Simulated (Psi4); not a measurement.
**C2H2S (ethynethiol): levels of theory compared**

We compute a comparison of 3 runs (B97-D/cc-pCVDZ, EOM-CC2/6-31G**) of C2H2S (ethynethiol). 

The calculation is run with Psi4 1.11.

1 further run of the same task is left out (set aside as unsound or not needed).

## 1. Starting point

C2H2S has 5 atoms, charge 0, and is taken as a singlet. SMILES: `C#CS`. The coordinates come from a PBE0-D4/def2-TZVP relaxation.

Bond lengths: C1–C2 1.204 Å, C2–S3 1.679 Å, C1–H4 1.064 Å, S3–H5 1.346 Å. Angles: C1–C2–S3 175.2°, C2–C1–H4 179.3°, C2–S3–H5 96.7°.

## 2. A single-point energy at B97-D/cc-pCVDZ (run 1)

job.inp

```
memory 1600 MB

molecule m {
  0 1
  C     -1.196800    -0.342000     0.001900
  C      0.000700    -0.223700     0.026100
  S      1.678900    -0.197600     0.083400
  H     -2.256800    -0.433400    -0.021800
  H      1.823900     1.123100    -0.131000
  units angstrom
  no_reorient
  no_com
}

set scf_type pk
set e_convergence 1e-07
set d_convergence 1e-07
set maxiter 60

energy("b97-d/cc-pCVDZ")
print_variables()
```

Command:

```bash
psi4 job.inp job.out -n 1
```

job.out:

```text
[...]
  Running in c1 symmetry.
[...]
  Nuclear repulsion =   78.999381575899974
[...]
  Multiplicity = 1
[...]
  Nalpha       = 15
  Nbeta        = 15
[...]
    Number of basis functions: 73
[...]
   @RKS iter   1:  -475.19486670449294   -3.02772e-02   1.03241e-02 ADIIS/DIIS
[...]
   @RKS iter  11:  -475.49032997126312   -6.78426e-10   3.86067e-08 DIIS
[...]
  @RKS Final Energy:  -475.49032997126312
   => Energetics <=
    Nuclear Repulsion Energy =             78.9993815758999745
    One-Electron Energy =                -810.1883632577628305
    Two-Electron Energy =                 292.9295608280636429
    DFT Exchange-Correlation Energy =     -37.2295495949078372
    Empirical Dispersion Energy =          -0.0013595225560939
    VV10 Nonlocal Energy =                  0.0000000000000000
    Total Energy =                       -475.4903299712631224
[...]
 Multipole Moments:
 ------------------------------------------------------------------------------------
     Multipole            Electronic (a.u.)      Nuclear  (a.u.)        Total (a.u.)
 ------------------------------------------------------------------------------------
 L = 1.  Multiply by 2.5417464519 to convert [e a0] to [Debye]
 Dipole X            :        -36.3776853           36.3827081            0.0050229
 Dipole Y            :         11.4318376          -11.0853224            0.3465151
 Dipole Z            :         -2.6078282            2.5503744           -0.0574538
 Magnitude           :                                                    0.3512818
[...]
```

Run time: 9.3 s. Hardware: 1 thread of AMD EPYC 7R43 (Zen 3), shared host; peak memory 0.53 GiB.

## 3. The vertical excitations at EOM-CC2/6-31G(d,p) (density fitting with cc-pvqz-jkfit, Cartesian functions) (run 2)

job.inp

```
memory 1600 mb

molecule {
  0 1
  C     -1.196800    -0.342000     0.001900
  C      0.000700    -0.223700     0.026100
  S      1.678900    -0.197600     0.083400
  H     -2.256800    -0.433400    -0.021800
  H      1.823900     1.123100    -0.131000
  symmetry c1
}

set {
  basis           6-31G**
  scf_type        disk_df
  roots_per_irrep [1]
  df_basis_scf    cc-pvqz-jkfit
}

energy_value, wavefunction = energy('eom-cc2', return_wfn=True)
print_variables()
```

Command:

```bash
psi4 -n 1 job.inp job.out
```

job.out:

```text
[...]
  Running in c1 symmetry.
[...]
  Nuclear repulsion =   78.999381575899974
[...]
  Multiplicity = 1
[...]
  Nalpha       = 15
  Nbeta        = 15
[...]
    Number of basis functions: 59
[...]
   @DF-RHF iter   1:  -474.27340973604100   -5.87933e-01   4.76445e-03 ADIIS/DIIS
[...]
   @DF-RHF iter  12:  -474.33253544599404   -7.56017e-12   9.32241e-09 DIIS
[...]
  @DF-RHF Final Energy:  -474.33253544599404
   => Energetics <=
    Nuclear Repulsion Energy =             78.9993815758999745
    One-Electron Energy =                -809.2541343822533690
    Two-Electron Energy =                 255.9222173603593831
    Total Energy =                       -474.3325354459940399
[...]
 Multipole Moments:
 ------------------------------------------------------------------------------------
     Multipole            Electronic (a.u.)      Nuclear  (a.u.)        Total (a.u.)
 ------------------------------------------------------------------------------------
 L = 1.  Multiply by 2.5417464519 to convert [e a0] to [Debye]
 Dipole X            :          1.4594013           -1.6366175           -0.1772163
 Dipole Y            :         -0.6800210            1.0482953            0.3682742
 Dipole Z            :          0.1666721           -0.2344416           -0.0677695
 Magnitude           :                                                    0.4142755
[...]
      * MP2 total energy                      = -474.734420991100933
[...]
                     Excitation Energy              Total Energy
[...]
```

It took 19 s on 1 thread of AMD EPYC 7R43 (Zen 3), shared host; peak memory 0.35 GiB.

## 4. The excited states at EOM-CC2/6-31G(d,p) (density fitting, Cartesian functions) (run 3)

run.py

```python
import psi4

psi4.set_memory(1600000000)
psi4.set_num_threads(1)
psi4.set_output_file('psi4.out', False)

molecule = psi4.geometry("""
0 1
C     -2.26162423    -0.64628633     0.00359048
C      0.00132281    -0.42273173     0.04932185
S      3.17266119    -0.37340988     0.15760316
H     -4.26473392    -0.81900730    -0.04119603
H      3.44667148     2.12235141    -0.24755412
units au
symmetry c1
""")

options = {'basis': '6-31G**', 'scf_type': 'disk_df', 'roots_per_irrep': [1]}
psi4.set_options(options)

E = psi4.energy('eom-cc2')
print(f'eom-cc2 energy: {E:.10f} Eh')
for k, v in sorted(psi4.core.scalar_variables().items()):
    print(f'{k:45s} {v:18.10f}')
```

Command:

```bash
python run.py
```

psi4.out:

```text
[...]
  Running in c1 symmetry.
[...]
  Nuclear repulsion =   78.999381590977592
[...]
  Multiplicity = 1
[...]
  Nalpha       = 15
  Nbeta        = 15
[...]
    Number of basis functions: 59
[...]
   @DF-RHF iter   1:  -474.27316839940863   -5.87807e-01   4.76660e-03 ADIIS/DIIS
[...]
   @DF-RHF iter  12:  -474.33233295657777   -7.56017e-12   9.35800e-09 DIIS
[...]
  @DF-RHF Final Energy:  -474.33233295657777
   => Energetics <=
    Nuclear Repulsion Energy =             78.9993815909775918
    One-Electron Energy =                -809.2526764633646508
    Two-Electron Energy =                 255.9209619158093005
    Total Energy =                       -474.3323329565777726
[...]
 Multipole Moments:
 ------------------------------------------------------------------------------------
     Multipole            Electronic (a.u.)      Nuclear  (a.u.)        Total (a.u.)
 ------------------------------------------------------------------------------------
 L = 1.  Multiply by 2.5417464519 to convert [e a0] to [Debye]
 Dipole X            :          1.4595281           -1.6366175           -0.1770894
 Dipole Y            :         -0.6797737            1.0482953            0.3685216
 Dipole Z            :          0.1666356           -0.2344416           -0.0678060
 Magnitude           :                                                    0.4144472
[...]
      * MP2 total energy                      = -474.734359425083710
[...]
                     Excitation Energy              Total Energy
[...]
```

Run time: 20 s. Hardware: 1 thread of AMD EPYC 7R43 (Zen 3), shared host; peak memory 0.36 GiB.

## 5. The series

```csv
run,level,task,integrals,energy (Eh),HOMO energy (eV),LUMO energy (eV),HOMO–LUMO gap (eV),wall time
1,B97-D/cc-pCVDZ,energy,pk,-475.490330,-5.62,-0.91,4.71,9.3 s
2,"EOM-CC2/6-31G** (density fitting with cc-pvqz-jkfit, Cartesian functions)",excited,disk_df,-474.740181,-9.40,4.02,13.41,19 s
3,"EOM-CC2/6-31G** (density fitting, Cartesian functions)",excited,disk_df,-474.740119,-9.40,4.02,13.41,20 s
```

## 6. Summary of results

```
                                    quantity          value
    run 3: ground-state or mean-field energy  -474.74012 Eh
  run 3: HOMO energy (Hartree–Fock orbitals)       -9.40 eV
  run 3: LUMO energy (Hartree–Fock orbitals)        4.02 eV
run 3: HOMO–LUMO gap (Hartree–Fock orbitals)       13.41 eV
                        run 3: T1 diagnostic          0.010
             run 3: lowest excitation energy        5.75 eV
```

All runs together took 47 s, the longest 20 s.
